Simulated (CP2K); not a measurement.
# CH3BCl (SMILES C[B]Cl): PM3

Aim: the vertical ionisation energy of CH3BCl at PM3, from 2 runs. 

The results are computed with CP2K 2026.2.

3 further runs of the same task are left out: 1 that didn't finish, 2 set aside as unsound or not needed.

**1. The structure to begin with**

The species is CH3BCl (6 atoms), meant as a doublet with charge 0. As SMILES, `C[B]Cl`. The coordinates come from a PBE0-D4/def2-TZVP relaxation.

Bond lengths: C1–B2 1.544 Å, B2–Cl3 1.727 Å, C1–H4 1.099 Å, C1–H5 1.095 Å, C1–H6 1.091 Å. Angles: C1–B2–Cl3 126.1°, B2–C1–H4 106.5°, B2–C1–H5 113.2°, B2–C1–H6 113.0°, H4–C1–H5 107.2°, H4–C1–H6 106.6°, H5–C1–H6 109.9°.

**2. A single-point energy at PM3**

molecule.inp reads:

```
&GLOBAL
  PROJECT molecule
  RUN_TYPE ENERGY
  PRINT_LEVEL MEDIUM
&END GLOBAL
&FORCE_EVAL
  METHOD QS
  &DFT
    MULTIPLICITY 2
    UKS T
    &QS
      METHOD PM3
      EPS_DEFAULT 1.0E-10
      &SE
        &COULOMB
          CUTOFF [angstrom] 50
          RC_RANGE [angstrom] 0
        &END COULOMB
        &EXCHANGE
          CUTOFF [angstrom] 50
          RC_RANGE [angstrom] 0
        &END EXCHANGE
      &END SE
    &END QS
    # cluster boundary conditions
    &POISSON
      PERIODIC NONE
      POISSON_SOLVER ANALYTIC
    &END POISSON
    # SCF settings
    &SCF
      SCF_GUESS ATOMIC
      EPS_SCF 1.0E-07
      MAX_SCF 40
      &OT
        MINIMIZER CG
        PRECONDITIONER FULL_SINGLE_INVERSE
      &END OT
      &OUTER_SCF
        EPS_SCF 1.0E-07
        MAX_SCF 10
      &END OUTER_SCF
    &END SCF
    # extra output
    &PRINT
      &MOMENTS
        PERIODIC F
        REFERENCE COM
        MAX_MOMENT 1
      &END MOMENTS
      &MO_CUBES
        NLUMO 3
        NHOMO -1
        WRITE_CUBE F
      &END MO_CUBES
      &HIRSHFELD OFF
      &END HIRSHFELD
    &END PRINT
  &END DFT
  &SUBSYS
    # box in angstrom
    &CELL
      ABC 18.5 18.4 18.6
      PERIODIC NONE
    &END CELL
    &COORD
      C      8.762950     9.658650     8.988900
      B      9.248150     8.273950     9.469000
      Cl    10.520650     7.977750    10.599100
      H      7.979350     9.975150     9.692000
      H      9.547050    10.422250     9.011600
      H      8.300850     9.628850     8.000900
    &END COORD
  &END SUBSYS
&END FORCE_EVAL
```

Command:

```sh
$ OMP_NUM_THREADS=1 cp2k.psmp -i molecule.inp -o molecule.out
```

The log of the run:

```text
CP2K| version string:                                       CP2K version 2026.2
[...]
 GLOBAL| Method name                                                        CP2K
[...]
 GLOBAL| Run type                                                         ENERGY
[...]
                             - Atoms:                                          6
[...]
                             - Spherical basis functions:                     15
[...]
 Number of electrons:                                                          9
[...]
     1 OT CG       0.80E-01    0.0     0.22169976       -17.2169699726 -1.72E+01
[...]
    32 OT CG       0.45E+00    0.0     0.00000009       -19.8213597594 -6.79E-13
  *** SCF run converged in    32 steps ***
  Core-core repulsion energy [eV]:                            638.23516618040276
  Core Hamiltonian energy [eV]:                              -806.77166175673017
  Two-electron integral energy [eV]:                         -741.66026679053095
  Electronic energy [eV]:                                   -1177.60179515199570
  Total energy [eV]:                                         -539.36662897159295
  Atomic reference energy [eV]:                               539.08485508791114
  Heat of formation [kcal/mol]:                                -6.49786063724856
[...]
 SE_DIPOLE| Moment [Debye]          1.71204384      -0.60809852       1.39781408
 SE_DIPOLE| Derivative [a.u.]       0.00000000       0.00000000       0.00000000
 *** WARNING in qs_scf_post_se.F:140 :: Printing of MO cube files not ***
 *** implemented for Semi-Empirical method.                           ***
 ENERGY| Total FORCE_EVAL ( QS ) energy [hartree]            -19.821359759387548
[...]
```

Run time: 2.9 s. Hardware: 1 thread of Intel Xeon at 2.70GHz, shared host; peak memory 0.19 GiB.

**3. The singlet cation**

run.inp reads:

```
&GLOBAL
   PROJECT run
   RUN_TYPE ENERGY
   PRINT_LEVEL MEDIUM
&END GLOBAL

&FORCE_EVAL
   METHOD QUICKSTEP
   &DFT
      CHARGE 1
      &QS
         METHOD PM3
         EPS_DEFAULT 1.0E-10
         &SE
            &COULOMB
               CUTOFF [angstrom] 50
               RC_RANGE [angstrom] 0
            &END COULOMB
            &EXCHANGE
               CUTOFF [angstrom] 50
               RC_RANGE [angstrom] 0
            &END EXCHANGE
         &END SE
      &END QS
      &POISSON
         PERIODIC NONE
         POISSON_SOLVER ANALYTIC
      &END POISSON
      &SCF
         SCF_GUESS ATOMIC
         EPS_SCF 1.0E-07
         MAX_SCF 80
         ADDED_MOS 4
         &DIAGONALIZATION
            ALGORITHM STANDARD
         &END DIAGONALIZATION
         &MIXING
            METHOD DIRECT_P_MIXING
            ALPHA 0.4
         &END MIXING
      &END SCF
      &PRINT
         &MOMENTS
            PERIODIC F
            REFERENCE COM
            MAX_MOMENT 1
         &END MOMENTS
         &MO ON
            ENERGIES T
            OCCUPATION_NUMBERS T
            NDIGITS 6
            &EACH
               QS_SCF 0
            &END EACH
            ADD_LAST NUMERIC
         &END MO
         &HIRSHFELD OFF
         &END HIRSHFELD
      &END PRINT
   &END DFT
   &SUBSYS
      &CELL
         ABC 18.5 18.4 18.6
         PERIODIC NONE
      &END CELL
      &COORD
         C      8.762950     9.658650     8.988900
         B      9.248150     8.273950     9.469000
         Cl    10.520650     7.977750    10.599100
         H      7.979350     9.975150     9.692000
         H      9.547050    10.422250     9.011600
         H      8.300850     9.628850     8.000900
      &END COORD
   &END SUBSYS
&END FORCE_EVAL
```

Command:

```sh
$ OMP_NUM_THREADS=1 cp2k.psmp -i run.inp -o run.out
```

The log of the run:

```text
CP2K| version string:                                       CP2K version 2026.2
[...]
 GLOBAL| Method name                                                        CP2K
[...]
 GLOBAL| Run type                                                         ENERGY
[...]
                             - Atoms:                                          6
[...]
                             - Spherical basis functions:                     15
[...]
 Number of electrons:                                                         16
[...]
     1 P_Mix/Diag. 0.40E+00    0.0     0.77491855       -15.8930768677 -1.59E+01
[...]
    25 DIIS/Diag.  0.80E-07    0.0     0.00000009       -19.5126337682 -1.46E-13
  *** SCF run converged in    25 steps ***
  Core-core repulsion energy [eV]:                            638.23516618040276
  Core Hamiltonian energy [eV]:                              -775.45459543406628
  Two-electron integral energy [eV]:                         -787.49267653037248
  Electronic energy [eV]:                                   -1169.20093369925235
  Total energy [eV]:                                         -530.96576751884970
  Atomic reference energy [eV]:                               539.08485508791114
  Heat of formation [kcal/mol]:                               187.23062207196364
[...]
 SE_DIPOLE| Moment [Debye]          3.70401341       0.89343879       3.06142071
 SE_DIPOLE| Derivative [a.u.]       0.00000000       0.00000000       0.00000000
 ENERGY| Total FORCE_EVAL ( QS ) energy [hartree]            -19.512633768198420
[...]
```

Run time: 1.3 s. Hardware: 1 thread of Intel Xeon at 2.70GHz, shared host; peak memory 0.19 GiB.

**4. Outcome**

At PM3:

```
                                          quantity           value
                      doublet CH3BCl: total energy    -19.82136 Eh
                     doublet CH3BCl: dipole moment          2.29 D
                 doublet CH3BCl: heat of formation   -6.5 kcal/mol
                      singlet cation: total energy    -19.51263 Eh
                       singlet cation: HOMO energy       -17.06 eV
                       singlet cation: LUMO energy        -7.75 eV
                     singlet cation: HOMO–LUMO gap         9.31 eV
                 singlet cation: heat of formation  187.2 kcal/mol
vertical ionisation energy (to the singlet cation)        8.401 eV
```

**Reading.** Removing an electron at fixed nuclei costs 8.40 eV (811 kJ/mol). Only the singlet of the ionised species was computed; a triplet could lie lower.
